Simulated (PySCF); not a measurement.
**CCSDT/STO-6G run of SiH2S (SMILES [SiH]S)**

What is the energy change on altering one bond length of SiH2S at CCSDT/STO-6G? The job is set up through a Python script.

Program for the calculation: PySCF 2.14.0.

10 further runs of the same task are left out: 1 that didn't finish, 9 set aside as unsound or not needed.

## 1. The structure to begin with

SiH2S has 4 atoms, charge 0, and is taken as a singlet. SMILES: `[SiH]S`. The shape is that of a PBE0-D4/def2-TZVP optimisation.

Bond lengths: Si1–S2 2.115 Å, Si1–H3 1.525 Å, S2–H4 1.346 Å. Angles: Si1–S2–H4 97.5°, S2–Si1–H3 89.3°.

## 2. A single-point energy at CCSDT/STO-6G

calc.py reads:

```python
from pyscf import gto, scf, cc

mol = gto.Mole()
mol.atom = '''
Si    -0.262800    -1.074400     0.161100
S      0.190500     0.958800    -0.206600
H      1.017500    -1.190800     0.981400
H     -0.889700     1.246000    -0.956200
'''
mol.max_memory = 1860
mol.spin = 0
mol.verbose = 4
mol.basis = 'sto-6g'
mol.build()

calc0 = scf.RHF(mol)
calc0.conv_tol = 1e-10
calc0.kernel()
if not calc0.converged:
    calc0 = calc0.newton().run(calc0.mo_coeff, calc0.mo_occ)

mycc = cc.CCSDT(calc0, frozen=10)
mycc.kernel()
e_final = mycc.e_tot
print(f'total energy: {e_final:.8f} hartree')
```

Launch:

```
$ OMP_NUM_THREADS=1 python calc.py
```

The program printed:

```text
PySCF version 2.14.0

[INPUT] num. atoms = 4
[INPUT] num. electrons = 32
[INPUT] charge = 0
[INPUT] spin (= nelec alpha-beta = 2S) = 0
[INPUT] symmetry False subgroup None
[INPUT] Mole.unit = angstrom
[INPUT] Symbol           X                Y                Z      unit          X                Y                Z       unit  Magmom
[INPUT]  1 Si    -0.262800000000  -1.074400000000   0.161100000000 AA   -0.496620025536  -2.030321748233   0.304434878667 Bohr   0.0
[INPUT]  2 S      0.190500000000   0.958800000000  -0.206600000000 AA    0.359992826730   1.811869408233  -0.390417417335 Bohr   0.0
[INPUT]  3 H      1.017500000000  -1.190800000000   0.981400000000 AA    1.922796331745  -2.250285869132   1.854577218648 Bohr   0.0
[INPUT]  4 H     -0.889700000000   1.246000000000  -0.956200000000 AA   -1.681289333026   2.354598751208  -1.806956120309 Bohr   0.0

nuclear repulsion = 73.3930779719357
number of shells = 12
number of NR pGTOs = 120
number of NR cGTOs = 20
basis = sto-6g
ecp = {}

******** <class 'pyscf.scf.hf.RHF'> ********
method = RHF
initial guess = minao
damping factor = 0
level_shift factor = 0
DIIS = <class 'pyscf.scf.diis.CDIIS'>
diis_start_cycle = 1
diis_space = 8
diis_damp = 0
SCF conv_tol = 1e-10
SCF conv_tol_grad = None
SCF max_cycles = 50
direct_scf = True
direct_scf_tol = 1e-13
Set gradient conv threshold to 1e-05
Initial guess from minao.
init E= -684.710439039041
  HOMO = -0.180922865394712  LUMO = 0.0635283139808878  gap/eV = 6.65186
cycle= 1 E= -685.141901189243  delta_E= -0.431  |g|= 0.246  |ddm|= 2.39
  HOMO = -0.214532376445346  LUMO = 0.201557536094256  gap/eV = 11.32238
cycle= 2 E= -685.169800006368  delta_E= -0.0279  |g|= 0.0667  |ddm|= 0.615
  HOMO = -0.220718264783773  LUMO = 0.223128193351733  gap/eV = 12.07768
cycle= 3 E= -685.172292162245  delta_E= -0.00249  |g|= 0.0145  |ddm|= 0.149
  HOMO = -0.225833374966226  LUMO = 0.218178167724372  gap/eV = 12.08217
cycle= 4 E= -685.172496769734  delta_E= -0.000205  |g|= 0.00484  |ddm|= 0.0476
  HOMO = -0.225688970502803  LUMO = 0.218812509067832  gap/eV = 12.09550
cycle= 5 E= -685.172534651791  delta_E= -3.79e-05  |g|= 0.00107  |ddm|= 0.0263
  HOMO = -0.22560803849364  LUMO = 0.219003099305924  gap/eV = 12.09849
cycle= 6 E= -685.172536523836  delta_E= -1.87e-06  |g|= 0.000193  |ddm|= 0.00596
  HOMO = -0.225603824068784  LUMO = 0.218990940937604  gap/eV = 12.09804
cycle= 7 E= -685.172536574344  delta_E= -5.05e-08  |g|= 2.01e-05  |ddm|= 0.00102
  HOMO = -0.225600870048303  LUMO = 0.21899309311223  gap/eV = 12.09802
cycle= 8 E= -685.17253657473  delta_E= -3.86e-10  |g|= 2.67e-06  |ddm|= 7.85e-05
  HOMO = -0.225600944120674  LUMO = 0.2189928561343  gap/eV = 12.09801
cycle= 9 E= -685.172536574736  delta_E= -5.8e-12  |g|= 3.6e-07  |ddm|= 1.05e-05
  HOMO = -0.225600955345721  LUMO = 0.218992872381289  gap/eV = 12.09801
Extra cycle  E= -685.172536574736  delta_E= -7.96e-13  |g|= 1.33e-07  |ddm|= 9.85e-07
converged SCF energy = -685.172536574736

******** <class 'pyscf.cc.rccsdt.RCCSDT'> ********
RCCSDT nocc = 6, nmo = 10
Allocating only the i<=j<=k part of the T3 amplitude in memory
frozen orbitals 10
max_cycle = 50
conv_tol = 1e-07
conv_tol_normt = 1e-06
diis with the T3 amplitude
diis_space = 6
diis_start_cycle = 0
diis_start_energy_diff = 1e+09
einsum_backend: numpy
_make_eris_incore_RCCSDT
blksize  6    blksize_oovv  4    blksize_oooo  4    blksize_vvvv  1

WARN: A large `blksize` is being used, which may cause large memory consumption
      for storing contraction intermediates. If memory is sufficient, consider using
      `pyscf.cc.rccsdt_highm.RCCSDT` instead.

WARN: A large `blksize_oovv` is being used, which may cause large memory consumption
      for storing contraction intermediates. If memory is sufficient, consider using
      `pyscf.cc.rccsdt_highm.RCCSDT` instead.

WARN: A large `blksize_oooo` is being used, which may cause large memory consumption
      for storing contraction intermediates. If memory is sufficient, consider using
      `pyscf.cc.rccsdt_highm.RCCSDT` instead.

Approximate memory usage estimate
    T3 memory                28.0 KB
    R3 memory                28.0 KB
    Symmetrized T3 memory    21.0 KB
    ERIs memory              78.1 KB
    T1-ERIs memory           78.1 KB
    Intermediates memory     78.1 KB
    Block workspace          80.0 KB
    T3 einsum buffer         80.0 KB
Total estimated memory        471 KB
Init t2, MP2 energy = -685.231086480283  E_corr(MP2) -0.058549905547
Init E_corr(RCCSDT) = -0.0585499055470125
cycle =  1  E_corr(RCCSDT) = -0.072198891320  dE = -1.364898577252e-02  norm(d tamps) = 7.22273536e-02
cycle =  2  E_corr(RCCSDT) = -0.080515019526  dE = -8.316128206044e-03  norm(d tamps) = 3.59014115e-02
cycle =  3  E_corr(RCCSDT) = -0.082047559124  dE = -1.532539598013e-03  norm(d tamps) = 1.93654687e-02
cycle =  4  E_corr(RCCSDT) = -0.085634683209  dE = -3.587124085095e-03  norm(d tamps) = 1.12938919e-02
cycle =  5  E_corr(RCCSDT) = -0.085481200005  dE =  1.534832034101e-04  norm(d tamps) = 3.32796824e-03
cycle =  6  E_corr(RCCSDT) = -0.085503171838  dE = -2.197183292436e-05  norm(d tamps) = 9.07771837e-04
cycle =  7  E_corr(RCCSDT) = -0.085514732650  dE = -1.156081163450e-05  norm(d tamps) = 3.76949354e-04
cycle =  8  E_corr(RCCSDT) = -0.085509203422  dE =  5.529227699738e-06  norm(d tamps) = 1.02492671e-04
cycle =  9  E_corr(RCCSDT) = -0.085511163788  dE = -1.960366356746e-06  norm(d tamps) = 4.34642736e-05
cycle = 10  E_corr(RCCSDT) = -0.085510971037  dE =  1.927511568550e-07  norm(d tamps) = 2.12424808e-05
cycle = 11  E_corr(RCCSDT) = -0.085511627979  dE = -6.569416829277e-07  norm(d tamps) = 7.40310542e-06
cycle = 12  E_corr(RCCSDT) = -0.085511885004  dE = -2.570254787060e-07  norm(d tamps) = 2.97770108e-06
cycle = 13  E_corr(RCCSDT) = -0.085511862923  dE =  2.208156466010e-08  norm(d tamps) = 1.42161447e-06
cycle = 14  E_corr(RCCSDT) = -0.085511831623  dE =  3.129987942441e-08  norm(d tamps) = 5.11402486e-07
RCCSDT converged
E(RCCSDT) = -685.2580484063594   E_corr = -0.08551183162305508
E_corr(same-spin) = -0.00684263064186138
E_corr(oppo-spin) = -0.0786692009811937
total energy: -685.25804841 hartree
```

Wall time 1.4 s (1 thread of Intel Xeon Platinum 8259CL at 2.50GHz (Skylake/Cascade Lake), shared host); peak memory 0.1 GiB.

## 3. The distorted shape at the same level

input.py reads:

```python
from pyscf import gto, cc

mol = gto.M(
    atom='''
Si    -3.399939    -1.766363    -1.555747
S     -2.543326     2.075828    -2.250600
H      1.922796    -2.250286     1.854577
H     -4.584608     2.618558    -3.667138
''',
    max_memory=1860,
    basis='sto-6g',
    unit='bohr',
    verbose=3,
    charge=0,
)

mf = mol.RHF()
mf.conv_tol = 1e-10
mf.kernel()
if not mf.converged:
    mf = mf.newton().run(mf.mo_coeff, mf.mo_occ)

mycc = cc.CCSDT(mf, frozen=10)
mycc.kernel()
energy = mycc.e_tot
print('E = %.10f Eh' % energy)
```

Launch:

```
$ OMP_NUM_THREADS=1 python input.py
```

The program printed:

```text
converged SCF energy = -684.870154220243
_make_eris_incore_RCCSDT

WARN: A large `blksize` is being used, which may cause large memory consumption
      for storing contraction intermediates. If memory is sufficient, consider using
      `pyscf.cc.rccsdt_highm.RCCSDT` instead.

WARN: A large `blksize_oovv` is being used, which may cause large memory consumption
      for storing contraction intermediates. If memory is sufficient, consider using
      `pyscf.cc.rccsdt_highm.RCCSDT` instead.

WARN: A large `blksize_oooo` is being used, which may cause large memory consumption
      for storing contraction intermediates. If memory is sufficient, consider using
      `pyscf.cc.rccsdt_highm.RCCSDT` instead.

RCCSDT converged
E(RCCSDT) = -685.1037604256024   E_corr = -0.2336062053593602
E_corr(same-spin) = -0.00642926549838347
E_corr(oppo-spin) = -0.227176939860977
E = -685.1037604256 Eh
```

It took 1.8 s on 1 thread of Intel Xeon Platinum 8259CL at 2.50GHz (Skylake/Cascade Lake), shared host; peak memory 0.12 GiB.

## 4. Outcome

At CCSDT/STO-6G, 10 core orbitals frozen:

| quantity | value |
| --- | --- |
| first shape: total energy | -685.25805 Eh |
| first shape: dipole moment (Hartree–Fock density) | 1.25 D |
| first shape: HOMO energy (Hartree–Fock orbitals) | -6.14 eV |
| first shape: LUMO energy (Hartree–Fock orbitals) | 5.96 eV |
| first shape: HOMO–LUMO gap (Hartree–Fock orbitals) | 12.10 eV |
| first shape: correlation energy (10 core orbitals frozen) | -85.5 mEh |
| first shape: T1 diagnostic | 0.023 |
| distorted shape: total energy | -685.10376 Eh |
| distorted shape: dipole moment (Hartree–Fock density) | 5.64 D |
| distorted shape: HOMO energy (Hartree–Fock orbitals) | -2.24 eV |
| distorted shape: LUMO energy (Hartree–Fock orbitals) | 3.38 eV |
| distorted shape: HOMO–LUMO gap (Hartree–Fock orbitals) | 5.62 eV |
| distorted shape: correlation energy (10 core orbitals frozen) | -233.6 mEh |
| distorted shape: T1 diagnostic | 0.081 |
| energy change with the Si1–H3 bond stretched from 1.525 to 3.355 Å | 4.198 eV |

In words: With the Si1–H3 bond stretched from 1.525 to 3.355 Å the energy rises by 4.20 eV (97 kcal/mol). The first shape isn't relaxed at this level, so the change isn't measured from a minimum. The minimal basis adds a large error of its own. The T1 diagnostic (first shape) of 0.023 is above the customary mark for such species, so a single reference may not serve. The T1 diagnostic (distorted shape) of 0.081 is above the customary mark for such species, so a single reference may not serve. Mulliken charges (distorted shape) of the mean-field density run from -0.33 on H3 to +0.46 on Si1.
